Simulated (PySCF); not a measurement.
C₅H₈Cl (charge +1).
Numbering: `[CH2:1]=[CH:2][CH+:3][CH2:4][CH2:5][Cl:6]` (hydrogens: H7, H8 on C1; H9 on C2; H10 on C3; H11, H12 on C4; H13, H14 on C5)

Cartesian coordinates in Å at the GFN2-xTB level; atoms count from 1:
```xyz
14
C5H8Cl angstrom
C      2.6443    0.5028    0.1540
C      1.5510   -0.2490   -0.1447
C      0.2699    0.3056   -0.1915
C     -0.9301   -0.4362   -0.4950
C     -2.1888   -0.0083    0.2880
Cl    -2.1068   -0.7731    1.8987
H      3.6315    0.0683    0.1962
H      2.5662    1.5592    0.3681
H      1.6653   -1.3067   -0.3480
H      0.1658    1.3654    0.0221
H     -1.1590   -0.2070   -1.5493
H     -0.7798   -1.5179   -0.4326
H     -2.2419    1.0716    0.4157
H     -3.0883   -0.3751   -0.2039
```

Theory: PySCF, TDDFT wB97X-D/def2-SVPD, vertical, gas phase, core orbitals frozen in the response.

Ground-to-excited transition dipoles (e·a0, same axes as the geometry; the sign carries no meaning), for the states with f of 0.002 or more among the lowest 7:

```
state  E (eV)      μx      μy      μz
   S1   3.119   0.175   0.028   0.010
   S2   3.213  -0.637  -0.162   0.201
   S3   5.139  -1.152  -0.232  -0.148
   S4   5.224  -1.357  -0.211  -0.091
   S5   5.670   0.336   0.055  -0.084
   S6   5.855  -0.689  -0.018  -0.013
   S7   6.291  -0.239   0.017  -0.211
```

(1) Work out the oscillator strengths.

(2) What angle do the transition dipoles of S2 and S5 make?

(3) What peak molar absorption coefficient would the strongest computed level give as a lone Gaussian band 0.3 eV wide at half height?

Answers

(1) f = (2/3) ΔE |μ|² with ΔE in hartree (27.2114 eV).

| state | \|μ\|² (au) | \|μ\| (D) | f |
| --- | --- | --- | --- |
| S1 | 0.031 | 0.45 | 0.002 |
| S2 | 0.472 | 1.75 | 0.037 |
| S3 | 1.404 | 3.01 | 0.177 |
| S4 | 1.893 | 3.50 | 0.242 |
| S5 | 0.123 | 0.89 | 0.017 |
| S6 | 0.475 | 1.75 | 0.068 |
| S7 | 0.102 | 0.81 | 0.016 |

(2) |cos θ| = |μa·μb| / (|μa| |μb|) = 0.99, so θ ≈ 6° (taken between 0 and 90°, since the signs are arbitrary).

(3) ε(max) = 2.175×10⁸ f / FWHM, with the width in cm⁻¹. S4: 2.175×10⁸ × 0.2423 / 2420 ≈ 22000 L mol⁻¹ cm⁻¹.

One conformer stands for the species.

Cost: the TDDFT wB97X-D/def2-SVPD run behind this (14 atoms in its input) needed 21 s of wall time on one thread (processor not recorded).
